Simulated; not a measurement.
Band gap (eV) of solids built of layers or, in trigonal Se, of helical chains, at two levels: PBE (plane waves, PAW), and dielectric-dependent PBE hybrid (PAW).

```
solid                  PBE  dielectric-dependent PBE hybrid  shift (eV)
--------------------  ----  -------------------------------  ----------
1T (CdI2-type) CdI₂   2.35                             3.56       +1.21
tetradymite Bi₂Se₃    0.21                             0.38       +0.17
tetradymite Bi₂Te₃    0.29                             0.36       +0.07
1T (CdI2-type) SnSe₂  0.53                             0.95       +0.42
litharge PbO          1.20                             1.99       +0.79
1T (CdI2-type) SnS₂   1.38                             2.18       +0.80
2H MoTe₂              0.71                             0.95       +0.24
1T (CdI2-type) ZrSe₂  0.24                             0.60       +0.36
trigonal Se           1.02                             1.51       +0.49
1T (CdI2-type) PbI₂   2.22                             3.08       +0.86
```

The shifts run from +0.07 eV to +1.21 eV, with a median of +0.45 eV.

Of 10 rows, dielectric-dependent PBE hybrid is the larger in 10 and the smaller in 0.

The program's runs of these crystals have no spin polarisation.

Density-functional gaps are differences of (generalised) Kohn–Sham levels.

Spin–orbit coupling is included only where a level's name says +SOC; with heavier elements it mostly lowers gaps and can invert bands. Cells: PBE at the measured cell for 7 of them, at the measured cell (atoms relaxed with PBEsol) for 3 of them; dielectric-dependent PBE hybrid at the measured cell for 7 of them, at the measured cell (atoms relaxed with PBEsol) for 3 of them. The program's density-functional and Hartree–Fock values are scalar-relativistic unless marked +SOC, with PAW data made under PBE.
